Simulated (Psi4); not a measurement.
**C2H3NO (SMILES C=CN=O) at PBE/cc-pVQZ (density fitting, sweep point 3)**

Aim: the vertical ionisation energy of C2H3NO at PBE/cc-pVQZ (density fitting, sweep point 3), from 2 runs. The job is set up through a Python script.

Program for the calculation: Psi4 1.11.

## (1) The system as given

The species is C2H3NO (7 atoms), meant as a singlet with charge 0. As SMILES, `C=CN=O`. Geometry: relaxed at PBE0-D4/def2-TZVP. This is one conformer, not always the lowest.

Bond lengths: C1–C2 1.328 Å, C2–N3 1.420 Å, N3–O4 1.204 Å, C1–H5 1.082 Å, C1–H6 1.084 Å, C2–H7 1.088 Å. Angles: C1–C2–N3 116.9°, C2–N3–O4 113.9°, C1–C2–H7 125.8°, N3–C2–H7 117.3°, C2–C1–H5 122.0°, C2–C1–H6 119.3°, H5–C1–H6 118.6°.

## (2) The energy at PBE/cc-pVQZ (density fitting, sweep point 3)

File c2h3no.py:

```python
import psi4

psi4.set_memory(1600000000)
psi4.set_num_threads(1)
psi4.set_output_file('output.dat', False)

mol = psi4.geometry("""
0 1
C      0.081850     0.997050    -0.386810
C     -0.095350    -0.104120     0.334780
N      0.136670    -1.344100    -0.316900
O     -0.039770    -2.304690     0.387270
H     -0.071800     1.985550     0.026660
H      0.389990     0.909370    -1.422820
H     -0.401600    -0.139060     1.377820
symmetry c1
""")

psi4.set_options({
    'basis': 'cc-pVQZ',
    'puream': True,
    'scf_type': 'df',
    'dft_radial_points': 99,
    'dft_spherical_points': 590,
})

e, wfn = psi4.energy('pbe', return_wfn=True)
print(f'pbe energy: {e:.10f} Eh')
```

Command:

```
$ python c2h3no.py
```

output.dat:

```text
[...]
  Running in c1 symmetry.
[...]
  Nuclear repulsion =  105.234272918868626
[...]
  Multiplicity = 1
[...]
  Nalpha       = 15
  Nbeta        = 15
[...]
    Number of basis functions: 310
[...]
   @DF-RKS iter   1:  -207.38484949613024   -1.34066e-01   2.73013e-03 DIIS/ADIIS
[...]
   @DF-RKS iter  10:  -207.73892223124673   -7.24068e-08   3.11826e-07 DIIS
[...]
    Orbital Energies [Eh]
    ---------------------
    Doubly Occupied:
       1A    -18.795949     2A    -14.086654     3A     -9.931203
       4A     -9.927103     5A     -1.071885     6A     -0.770068
       7A     -0.640359     8A     -0.527691     9A     -0.467162
      10A     -0.437793    11A     -0.424294    12A     -0.380688
      13A     -0.351631    14A     -0.288486    15A     -0.181657
[...]
  @DF-RKS Final Energy:  -207.73892223124673
   => Energetics <=
    Nuclear Repulsion Energy =            105.2342729188686263
    One-Electron Energy =                -489.9888665986725300
    Two-Electron Energy =                 204.1390276596664819
    DFT Exchange-Correlation Energy =     -27.1233562111092930
    Empirical Dispersion Energy =           0.0000000000000000
    VV10 Nonlocal Energy =                  0.0000000000000000
    Total Energy =                       -207.7389222312467325
[...]
 Multipole Moments:
 ------------------------------------------------------------------------------------
     Multipole            Electronic (a.u.)      Nuclear  (a.u.)        Total (a.u.)
 ------------------------------------------------------------------------------------
 L = 1.  Multiply by 2.5417464519 to convert [e a0] to [Debye]
 Dipole X            :          0.0582357           -0.1296982           -0.0714626
 Dipole Y            :         -3.4273739            4.6587747            1.2314008
 Dipole Z            :          0.1771725           -0.0693904            0.1077821
 Magnitude           :                                                    1.2381728
[...]
```

Standard output:

```text
pbe energy: -207.7389222312 Eh
```

It took 88 s on 1 thread of Intel Xeon at 2.70GHz, shared host; peak memory 1.3 GiB.

## (3) The doublet cation, same level

File job.py:

```python
import psi4

psi4.set_memory(1600000000)
psi4.set_num_threads(1)
psi4.core.set_output_file('psi4.out', False)

geom = psi4.geometry("""
1 2
C      0.081850     0.997050    -0.386810
C     -0.095350    -0.104120     0.334780
N      0.136670    -1.344100    -0.316900
O     -0.039770    -2.304690     0.387270
H     -0.071800     1.985550     0.026660
H      0.389990     0.909370    -1.422820
H     -0.401600    -0.139060     1.377820
symmetry c1
""")

psi4.set_options({
    'reference': 'uks',
    'puream': True,
    'scf_type': 'df',
    'dft_radial_points': 99,
    'dft_spherical_points': 590,
    'maxiter': 100,
})

result, w = psi4.energy('pbe/cc-pVQZ', return_wfn=True)
print(f'total energy {result:.8f} hartree = {result * 27.211386:.5f} eV')
```

Command:

```
$ python job.py
```

psi4.out:

```text
[...]
  Running in c1 symmetry.
[...]
  Nuclear repulsion =  105.234272918868626
[...]
  Multiplicity = 2
[...]
  Nalpha       = 15
  Nbeta        = 14
[...]
    Number of basis functions: 310
[...]
   @DF-UKS iter   1:  -207.05841039728898    1.92373e-01   2.67446e-03 DIIS/ADIIS
[...]
   @DF-UKS iter  11:  -207.41487904211047   -2.47053e-07   3.35197e-07 DIIS
[...]
   @S^2 Observed:                7.574044206E-01
[...]
    Orbital Energies [Eh]
    ---------------------
    Alpha Occupied:
       1A    -19.159862     2A    -14.424953     3A    -10.210696
       4A    -10.180979     5A     -1.404670     6A     -1.056820
       7A     -0.915986     8A     -0.814361     9A     -0.753585
      10A     -0.730377    11A     -0.721720    12A     -0.650480
      13A     -0.614523    14A     -0.549333    15A     -0.528490
    Alpha Virtual:
      16A     -0.433051    17A     -0.284246    18A     -0.162807
      19A     -0.152034    20A     -0.128817    21A     -0.109614
      22A     -0.067638    23A     -0.041694    24A     -0.029136
      25A     -0.023378    26A      0.027413    27A      0.047432
[...]
  @DF-UKS Final Energy:  -207.41487904211047
   => Energetics <=
    Nuclear Repulsion Energy =            105.2342729188686263
    One-Electron Energy =                -481.4114020410866033
    Two-Electron Energy =                 195.5256217673615424
    DFT Exchange-Correlation Energy =     -26.7633716872540255
    Empirical Dispersion Energy =           0.0000000000000000
    VV10 Nonlocal Energy =                  0.0000000000000000
    Total Energy =                       -207.4148790421104707
[...]
 Multipole Moments:
 ------------------------------------------------------------------------------------
     Multipole            Electronic (a.u.)      Nuclear  (a.u.)        Total (a.u.)
 ------------------------------------------------------------------------------------
 L = 1.  Multiply by 2.5417464519 to convert [e a0] to [Debye]
 Dipole X            :          0.0901743           -0.1296982           -0.0395239
 Dipole Y            :         -3.5007523            4.6587747            1.1580224
 Dipole Z            :          0.0768317           -0.0693904            0.0074413
 Magnitude           :                                                    1.1587206
[...]
```

The script printed:

```text
total energy -207.41487904 hartree = -5644.04634 eV
```

Wall time 2.9 min (1 thread of Intel Xeon at 2.70GHz, shared host); peak memory 1.3 GiB.

## (4) Outcome

Level: PBE/cc-pVQZ (density fitting, sweep point 3).

```
                                          quantity          value
                      singlet C2H3NO: total energy  -207.73892 Eh
                     singlet C2H3NO: dipole moment         3.15 D
                       singlet C2H3NO: HOMO energy       -4.94 eV
                       singlet C2H3NO: LUMO energy       -3.91 eV
                     singlet C2H3NO: HOMO–LUMO gap        1.03 eV
                      doublet cation: total energy  -207.41488 Eh
doublet cation: HOMO energy (highest over α and β)      -14.38 eV
 doublet cation: LUMO energy (lowest over α and β)      -12.68 eV
                              doublet cation: ⟨S²⟩          0.757
vertical ionisation energy (to the doublet cation)       8.818 eV
```

In words: The vertical ionisation energy comes to 8.82 eV (851 kJ/mol). −ε(HOMO) before ionisation, 4.94 eV, is 3.87 eV below this ionisation energy.
